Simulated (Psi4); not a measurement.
**CH4O2 (methanediol) at B3LYP/6-31G(d) (spherical functions)**

Aim: the vertical electron affinity of CH4O2 (methanediol) at B3LYP/6-31G* (spherical functions), from 2 runs. 

The calculation is run with Psi4 1.11.

2 further runs of the same task are left out: 2 set aside as unsound or not needed. Runs told in other sessions of the task aren't counted.

**1. Starting point**

The species is CH4O2 (7 atoms), meant as a singlet with charge 0. As SMILES, `OCO`. Geometry: relaxed at PBE0-D4/def2-TZVP. This is one conformer, not always the lowest.

Bond lengths: O1–C2 1.396 Å, C2–O3 1.396 Å, O1–H4 0.962 Å, C2–H5 1.095 Å, C2–H6 1.095 Å, O3–H7 0.962 Å. Angles: O1–C2–O3 112.9°, O1–C2–H5 112.0°, O1–C2–H6 105.2°, O3–C2–H5 105.2°, O3–C2–H6 112.0°, C2–O1–H4 107.9°, C2–O3–H7 107.9°, H5–C2–H6 109.5°.

**2. A single-point energy at B3LYP/6-31G(d) (spherical functions)**

calc.inp reads:

```
memory 2200 MB

molecule mol {
  0 1
  O     -1.95938143     1.05202943     0.59830619
  C     -0.16497309    -0.75044804    -0.10510657
  O      2.24968116     0.26841670    -0.41337759
  H     -2.06308960     2.28694656    -0.73217439
  H     -0.62062385    -1.62960532    -1.92192706
  H     -0.21726181    -2.18185889     1.38809832
  H      2.77568642     0.95453846     1.18616219
  units bohr
  symmetry c1
  no_reorient
  no_com
}

set basis 6-31G*
set puream true
set e_convergence 1e-09
set d_convergence 1e-08
set scf_type pk
set dft_radial_points 99
set dft_spherical_points 590

E, wfn = energy('b3lyp', return_wfn=True)
oeprop(wfn, 'WIBERG_LOWDIN_INDICES', 'DIPOLE', 'QUADRUPOLE', title='B3LYP')
print_variables()
```

On the command line:

```
$ psi4 -i calc.inp -o calc.out -n 1
```

calc.out:

```text
[...]
  Running in c1 symmetry.
[...]
  Nuclear repulsion =   81.844903153130929
[...]
  Multiplicity = 1
[...]
  Nalpha       = 13
  Nbeta        = 13
[...]
    Number of basis functions: 50
[...]
   @RKS iter   1:  -190.73275070605342   -2.16628e-01   1.41589e-02 DIIS/ADIIS
[...]
   @RKS iter  11:  -190.93245407861383   -5.68434e-14   1.14476e-09 DIIS
[...]
    Orbital Energies [Eh]
    ---------------------
    Doubly Occupied:
       1A    -19.143052     2A    -19.143047     3A    -10.270211
       4A     -1.062442     5A     -0.995398     6A     -0.673757
       7A     -0.558083     8A     -0.473193     9A     -0.456344
      10A     -0.407763    11A     -0.321461    12A     -0.305187
      13A     -0.277807
[...]
  @RKS Final Energy:  -190.93245407861383
   => Energetics <=
    Nuclear Repulsion Energy =             81.8449031531309288
    One-Electron Energy =                -423.3485175453232614
    Two-Electron Energy =                 170.1109493621070499
    DFT Exchange-Correlation Energy =     -19.5397890485285473
    Empirical Dispersion Energy =           0.0000000000000000
    VV10 Nonlocal Energy =                  0.0000000000000000
    Total Energy =                       -190.9324540786138300
[...]
 Multipole Moments:
 ------------------------------------------------------------------------------------
     Multipole            Electronic (a.u.)      Nuclear  (a.u.)        Total (a.u.)
 ------------------------------------------------------------------------------------
 L = 1.  Multiply by 2.5417464519 to convert [e a0] to [Debye]
 Dipole X            :         -1.1795651            1.2072705            0.0277054
 Dipole Y            :         -5.3648077            5.4909016            0.1260939
 Dipole Z            :         -0.7512856            0.7689484            0.0176628
 Magnitude           :                                                    0.1303044
 L = 2.  Multiply by 1.3450342976 to convert [e a0^2] to [Debye ang]
 Quadrupole XX       :        -98.6251656           83.7583745          -14.8667912
 Quadrupole XY       :         11.6762888          -11.5002468            0.1760420
[...]
```

It took 8.7 s on 1 thread of AMD EPYC 7B13 (Zen 3), shared host; peak memory 0.78 GiB.

**3. The doublet anion: energy and gradient at UB3LYP/6-31G(d) (spherical functions)**

job.inp reads:

```
memory 2200 mb

molecule {
  -1 2
  O     -1.95938143     1.05202943     0.59830619
  C     -0.16497309    -0.75044804    -0.10510657
  O      2.24968116     0.26841670    -0.41337759
  H     -2.06308960     2.28694656    -0.73217439
  H     -0.62062385    -1.62960532    -1.92192706
  H     -0.21726181    -2.18185889     1.38809832
  H      2.77568642     0.95453846     1.18616219
  units au
  symmetry c1
}

set basis 6-31G*
set reference uks
set puream true
set e_convergence 1e-09
set d_convergence 1e-08
set scf_type pk
set dft_radial_points 99
set dft_spherical_points 590
set maxiter 100

E, wfn = gradient('b3lyp', return_wfn=True)
```

On the command line:

```
$ psi4 job.inp job.out -n 1
```

job.out:

```text
[...]
  Running in c1 symmetry.
[...]
  Nuclear repulsion =   81.844903153130929
[...]
  Multiplicity = 2
[...]
  Nalpha       = 14
  Nbeta        = 13
[...]
    Number of basis functions: 50
[...]
   @UKS iter   1:  -190.45711208482498    5.90109e-02   1.68486e-02 DIIS/ADIIS
[...]
   @UKS iter  14:  -190.77066390171470   -9.09495e-13   8.11863e-09 DIIS
[...]
   @S^2 Observed:                7.512336183E-01
[...]
    Orbital Energies [Eh]
    ---------------------
    Alpha Occupied:
       1A    -18.880129     2A    -18.880125     3A    -10.027829
       4A     -0.807584     5A     -0.740420     6A     -0.431602
       7A     -0.310228     8A     -0.231631     9A     -0.213577
      10A     -0.162381    11A     -0.080607    12A     -0.056330
      13A     -0.030159    14A      0.245797
    Alpha Virtual:
      15A      0.298240    16A      0.336930    17A      0.379848
      18A      0.449904    19A      0.485398    20A      0.761724
      21A      0.771721    22A      0.872087    23A      1.009666
      24A      1.041281    25A      1.072390    26A      1.096214
[...]
  @UKS Final Energy:  -190.77066390171470
   => Energetics <=
    Nuclear Repulsion Energy =             81.8449031531309288
    One-Electron Energy =                -429.6685459118106678
    Two-Electron Energy =                 176.8024797036709970
    DFT Exchange-Correlation Energy =     -19.7495008467059563
    Empirical Dispersion Energy =           0.0000000000000000
    VV10 Nonlocal Energy =                  0.0000000000000000
    Total Energy =                       -190.7706639017146983
  UHF NO Occupations:
  HONO-2 :   12  A 1.9998796
  HONO-1 :   13  A 1.9995959
[...]
 Multipole Moments:
 ------------------------------------------------------------------------------------
     Multipole            Electronic (a.u.)      Nuclear  (a.u.)        Total (a.u.)
 ------------------------------------------------------------------------------------
 L = 1.  Multiply by 2.5417464519 to convert [e a0] to [Debye]
 Dipole X            :          0.0438144           -0.1665352           -0.1227208
 Dipole Y            :          0.1992790           -0.7575102           -0.5582312
 Dipole Z            :          0.0279200           -0.1060932           -0.0781732
 Magnitude           :                                                    0.5768826
[...]
  -Total Gradient:
     Atom            X                  Y                   Z
    ------   -----------------  -----------------  -----------------
       1        0.013314482698     0.035057441505    -0.056034353418
       2       -0.001818558969    -0.008263616360    -0.001154858052
       3       -0.000906144523     0.021381005751     0.063935995173
       4        0.002038660012    -0.034336756715     0.049658572316
       5        0.000732776432    -0.000381569797     0.010217577678
       6       -0.000234011631     0.002650687878    -0.009901912101
       7       -0.013126226219    -0.016102746233    -0.056720398709
[...]
```

Wall time 20 s (1 thread of AMD EPYC 7B13 (Zen 3), shared host); peak memory 0.78 GiB.

**4. Results**

At B3LYP/6-31G* (spherical functions):

| quantity | value |
| --- | --- |
| singlet CH4O2: total energy | -190.93245 Eh |
| singlet CH4O2: dipole moment | 0.33 D |
| singlet CH4O2: HOMO energy | -7.56 eV |
| singlet CH4O2: LUMO energy | 2.15 eV |
| singlet CH4O2: HOMO–LUMO gap | 9.71 eV |
| doublet anion: total energy | -190.77066 Eh |
| doublet anion: HOMO energy (highest over α and β) | 6.69 eV |
| doublet anion: LUMO energy (lowest over α and β) | 8.12 eV |
| doublet anion: ⟨S²⟩ | 0.751 |
| doublet anion: largest force on an atom | 3.467 eV/Å |
| vertical electron affinity (to the doublet anion) | -4.403 eV |

The anion lies 4.40 eV (425 kJ/mol) above the neutral: the electron isn't bound at this level, and such a value depends on the basis. Without diffuse functions anions come out too high. The HOMO (doublet anion) lies at positive energy, 6.69 eV, from the functional's self-interaction, a short basis or an electron that isn't bound; only total energies against the neutral tell.
